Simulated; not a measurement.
The molecule AlH, closed-shell singlet (the spin of the measured ground state).

D_e counts from the fitted minimum to each atom's lowest state at the same level, without counterpoise. The singlet is restricted.

Frozen-core correlation. CBS(a, b) extrapolates the correlation energy as X⁻³ and adds the Hartree–Fock energy of set b.

Programs: an electronic-structure code.

PBE/def2-TZVPP gives 69.41 kcal/mol for the bond energy D_e.

Problem. Where do these levels fall relative to PBE: r2SCAN/def2-TZVPP, B3LYP/def2-TZVPP, wB97M-V/def2-TZVPP, B2PLYP/def2-TZVPP, CCSD(T)/CBS(def2-TZVPP, def2-QZVPP).

Solution. r2SCAN/def2-TZVPP 0.34; B3LYP/def2-TZVPP 3.63; wB97M-V/def2-TZVPP 5.68; B2PLYP/def2-TZVPP 2.61; CCSD(T)/CBS(def2-TZVPP, def2-QZVPP) 4.38 kcal/mol. 5 of 5 lie above PBE; the widest gap is to wB97M-V/def2-TZVPP.

Doubts at one or more of the structures used: a restricted determinant that unrestricted orbitals would lower (CCSD(T)/CBS(def2-TZVPP, def2-QZVPP)).
